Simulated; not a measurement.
Born–Oppenheimer molecular dynamics of C₂H₄F₂S (9 atoms, charge 0, multiplicity 1). It starts from a relaxed structure.

All numbers below come from RKS B3LYP/6-31G.

```
ensemble                      : NVE (velocity Verlet)
time step                     : 0.5 fs
steps asked                   : 150
starting velocities drawn for : 1000 K
masses                        : H 2.014 u
seed                          : 572789
```

First frame:

```xyz
9
Properties=species:S:1:pos:R:3
C -0.516 -0.816 -0.271
C 0.567 0.220 -0.146
F 1.511 -0.204 0.813
F 1.245 0.349 -1.372
S -0.002 1.978 0.292
H -1.050 -0.929 0.674
H -0.059 -1.774 -0.537
H -1.223 -0.525 -1.049
H -0.385 1.655 1.578
```

Q: What does the run give?

A: The run went to its last step.

```yaml
steps_done: 150
time_covered: 75 fs
mean_temperature_over_the_second_half: 470 K
spread_of_the_potential_energy_over_the_second_half: 15.1 meV per atom
mean_potential_energy_of_the_second_half_above_the_start: 53.4 meV per atom
```

The conserved energy stayed within 0.19 meV per atom of its start (net change 0.14 meV per atom), so the integration is sound. The temperature averaged 0.47 of the 1000 K drawn at the start: a run that starts near a minimum puts about half its kinetic energy into the potential. A run of 0.075 ps of so small a system gives no equilibrium averages. Limits of this set-up: no polarisation functions.

Q: What happens to the structure?

A: The same pairs are bonded in the first frame and the last. Pairs count as bonded within 1.25 times the sum of covalent radii (0.12 Å more for H–H). The details hang on the random start.

Q: How do temperature and energy run in time?

A: 
| time (fs) | T (K) | potential energy less start (eV) | conserved less start (meV/atom) |
| --- | --- | --- | --- |
| 0.0 | 1000 | 0.000 | 0.00 |
| 2.5 | 808 | 0.175 | 0.13 |
| 5.0 | 566 | 0.394 | 0.14 |
| 7.5 | 396 | 0.548 | 0.16 |
| 10.0 | 348 | 0.592 | 0.19 |
| 12.5 | 495 | 0.458 | 0.12 |
| 15.0 | 599 | 0.364 | 0.06 |
| 17.5 | 477 | 0.475 | 0.13 |
| 20.0 | 309 | 0.627 | 0.15 |
| 22.5 | 226 | 0.702 | 0.18 |
| 25.0 | 329 | 0.608 | 0.15 |
| 27.5 | 518 | 0.437 | 0.09 |
| 30.0 | 564 | 0.396 | 0.10 |
| 32.5 | 500 | 0.454 | 0.14 |
| 35.0 | 458 | 0.492 | 0.15 |
| 37.5 | 485 | 0.468 | 0.17 |
| 40.0 | 633 | 0.333 | 0.12 |
| 42.5 | 762 | 0.217 | 0.08 |
| 45.0 | 733 | 0.242 | 0.10 |
| 47.5 | 591 | 0.371 | 0.12 |
| 50.0 | 446 | 0.502 | 0.17 |
| 52.5 | 430 | 0.517 | 0.15 |
| 55.0 | 479 | 0.472 | 0.11 |
| 57.5 | 468 | 0.482 | 0.14 |
| 60.0 | 466 | 0.485 | 0.14 |
| 62.5 | 471 | 0.480 | 0.10 |
| 65.0 | 372 | 0.569 | 0.15 |
| 67.5 | 300 | 0.634 | 0.15 |
| 70.0 | 272 | 0.660 | 0.13 |
| 72.5 | 242 | 0.687 | 0.17 |
| 75.0 | 327 | 0.610 | 0.14 |

Run time: 2.8 min on 1 CPU thread of a shared host.
